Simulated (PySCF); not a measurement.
Isomers of C3H5FOS, one GFN2-xTB conformer each. Single-point energies are computed at PBE0/pcSseg-1 (PySCF, gas phase, no added dispersion term), electronic only.

| SMILES | GFN2-xTB relative energy (kcal/mol) |
| --- | --- |
| CC(=S)OCF | 0.0 |
| C=C(F)[S@](C)=O | 33.1 |

Conformers: `[CH3:1][C:2](=[S:3])[O:4][CH2:5][F:6]` with C1–C2–O4–C5 -176°, C2–O4–C5–F6 85°; `[CH2:1]=[C:2]([F:3])[S@:4]([CH3:5])=[O:6]` with C1–C2–S4–C5 111°.

**Question.** What does PBE0/pcSseg-1 give for the same structures?

**Answer.** 
```tsv
SMILES	PBE0/pcSseg-1 E (Eh)	PBE0/pcSseg-1 (kcal/mol)	GFN2-xTB (kcal/mol)	point group
CC(=S)OCF	-690.07106	0.0	0.0	C1
C=C(F)[S@](C)=O	-689.99507	47.7	33.1	C1
```

Both levels put the same isomer lowest. As drawn, the lower has a C=S bond, which the higher lacks; the higher has an S=O bond and a C=C bond outside aromatic rings, which the lower lacks.

**Question.** Which frontier levels, dipoles and rotational constants go with these structures?

**Answer.** 
| SMILES | HOMO (eV, PBE0/pcSseg-1) | LUMO (eV) | dipole (D) | A, B, C (MHz) |
| --- | --- | --- | --- | --- |
| CC(=S)OCF | -6.84 | -1.69 | 2.56 | 4345, 2138, 1596 |
| C=C(F)[S@](C)=O | -7.17 | -0.45 | 2.27 | 4251, 2529, 1911 |

Of two timed runs behind this (PBE0/pcSseg-1 NMR shielding; inputs of 11 atoms), the shorter took 7.6 s of wall time and the longer 13 s, on one thread (processor not recorded).
